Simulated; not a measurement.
The gradient vanishes at this geometry of CH4 (point group D4h).

```xyz
5

C      0.0000     0.0000     0.0000
H      1.0880     0.0000     0.0000
H      0.0000     1.0880     0.0000
H     -1.0880     0.0000     0.0000
H      0.0000    -1.0880     0.0000
```
Charge 0, spin multiplicity 1.

Minimum or saddle, according to r2SCAN/def2-TZVP, restricted?

Saddle of order 4, 3844i, 906i, 649i, 649i cm⁻¹. Modes (cm⁻¹): 3844i, 906i, 649i, 649i, 1295, 2985, 3028, 3352, 3352. The lowest imaginary mode moves mainly H2, H3, H4, H5. Stepping along it and relaxing lowers the energy by 131.2 kcal/mol: the bonds are kept, in a shape that is tetrahedral (that point against this one: sorted bond angles differing by up to 71°), and the point group is then Td (minimum). At the first point, the imaginary wavenumber of thousands of cm⁻¹ is unusually large for a bend; such a value usually points to a low-lying excited state that the motion mixes in (a pseudo-Jahn–Teller effect).
